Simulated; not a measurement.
Job for the program: R-CCSD(T)/aug-cc-pVDZ on H2O (SMILES O) with ghost functions, monomers drawn apart or pushed together.

Input:
```yaml
crystal:
  periodic: [false, false, false]
  atoms:
    - {symbol: O, position_ang: [-0.03281218, -0.38616358, 0.22298971]}
    - {symbol: H, position_ang: [0.71613780, 0.20229907, 0.07938891]}
    - {symbol: H, position_ang: [-0.79865345, 0.19173448, 0.30870595]}
basis:
  gaussian:
    orbitals: aug-cc-pVDZ
    ghost_atoms:
      - {symbol: Se, position_ang: [0.56634032, -0.15083300, 3.81727884]}
      - {symbol: H, position_ang: [0.52463372, -1.54986348, 3.37963872]}
      - {symbol: H, position_ang: [0.82476816, -0.53538024, 5.21565684]}
magnetization: {spin_polarized: false}
correlation: {method: ccsd_t, electrons: outside_noble_gas}
scf: {lower_state_search: off}
```

The head of its log:

```
WARN dft: RAYON_NUM_THREADS=1 ignored (pool sized by the plan → 1); use --threads N
Functional definition: HF
these checks for a lower state are left out or cut short: stability, starts, cluster_reference, orbital_swaps, neighbouring_geometries, increment
integrals: 0.09 GiB planned
758 factors; integrals over basis functions are off by at most 1.4e-3 eV
mean field: 0.12 GiB planned
mean field evaluation 1: about -2067.3139 eV, gradient 3.3e1 eV
mean field evaluation 2: about -2067.3133 eV, gradient 3.3e1 eV
mean field evaluation 4: about -2069.1757 eV, gradient 1.5e0 eV
mean field evaluation 8: about -2069.1835 eV, gradient 5.9e-4 eV
mean field -2069.18351237 eV, -76.0410915368 hartree, gradient 2.0e-6 eV, S^2 0.000000; 0 other end points of the search recorded, 0 dependent functions left out
1 core orbitals not correlated
reference -2069.18351237 eV, -76.0410915368 hartree; 4, 4 occupied and 90, 90 virtual orbitals, 758 factors
```

Predict the final total energy.

-76.2741 hartree (reference determinant -76.0411, T1 diagnostic 0.012).
